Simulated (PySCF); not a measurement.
Run record: geometry optimisation, 4-methyl-1-pentene (`C=CCC(C)C`).

Method: PBE0-D3(BJ)/def2-TZVP geometry optimisation, gas phase (PySCF 2.14.0). Start geometry: GFN2-xTB. The command runs a driver script over a list of jobs; the input below is this job's line of settings and its coordinates in Å.

Command:
```bash
OMP_NUM_THREADS=2 python probes_run.py task.json out
```

Input:
```
{"job": {"xc": "PBE0", "basis": "def2-TZVP", "d3": "d3bj", "grid": 2, "shake": 0.01, "kind": "geom"}, "charge": 0, "multiplicity": 1}
C     -2.707470    -0.238320     0.149290
C     -1.680520     0.559820     0.310970
C     -0.490620     0.567160    -0.579890
C      0.851320     0.273490     0.206420
C      0.770070    -1.145460     0.782480
C      2.034370     0.444590    -0.694300
H     -2.777960    -0.918270    -0.669110
H     -3.561620    -0.173930     0.801380
H     -1.640750     1.266530     1.160850
H     -0.594610    -0.168840    -1.358500
H     -0.387000     1.554760    -1.023970
H      0.899920     0.989170     1.042530
H      1.648720    -1.338430     1.351220
H      0.672200    -1.872670     0.003360
H     -0.089280    -1.260610     1.452830
H      2.090390     1.466990    -1.077900
H      2.954420     0.252150    -0.138530
H      1.980880    -0.246170    -1.524880
```

What does the run print?

```
step   0  E = -235.63941989  max force = 0.034608
step   1  E = -235.64391041  max force = 0.002863
step   2  E = -235.64398655  max force = 0.001441
step   3  E = -235.64399242  max force = 0.001267
step   4  E = -235.64401924  max force = 0.000248
step   5  E = -235.64402363  max force = 0.000123
optimisation converged
```

Energies in Eh; «max force» is the largest Cartesian gradient component in Eh/bohr.

Give the first gradient maximum in eV/Å.

With 1 Eh/bohr = 51.422 eV/Å, 1.780 eV/Å.

Summary of the converged run: final energy -235.64402 Eh after 5 steps; dipole 0.40 D.

Time: 8.0 min wall, 11 min CPU; peak memory 1.5 GiB. Hardware: Intel Xeon at 2.50 GHz, 2 threads, shared host.
Labels such as C1 count atoms from 1, the log's own numbers from 0.
